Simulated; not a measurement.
Basis-set extrapolation for `CNC(C)=S` (PBE0-D4/def2-TZVP geometry, frozen core). Multiplicity 1, RHF reference.

```
                      def2-TZVPP   def2-QZVPP
                 HF  -569.733977  -569.753426
    MP2 correlation    -0.890689    -0.953210
CCSD(T) correlation    -0.978000      not run
```

Energies in hartree. Use E(X) = E(∞) + A·exp(−7.88·√X) for Hartree–Fock and E(X) = E(∞) + B·X^(−2.97) for correlation, with X = 3 and 4, and add CCSD(T) minus MP2 of the smaller set to the MP2 limit.

Question: What is the CCSD(T) energy at the basis-set limit?

Answer: HF limit: -569.753426 + (-0.019449) × 0.13774 = -569.75610. MP2 limit: -0.953210 + (-0.062521) × 0.74074 = -0.99952. Higher-order term: -0.978000 − (-0.890689) = -0.08731. Total: -570.84293 hartree, 343.8 kJ/mol below CCSD(T)/def2-TZVPP.

Wall-clock times of runs on this molecule (12 atoms): PBE0-D4/def2-TZVPP single point, 3.3 s; CCSD(T)/def2-TZVPP single point, 3.3 min. They ran on 4 threads of Arm Neoverse V1. The hosts were shared, and the program was a development build.
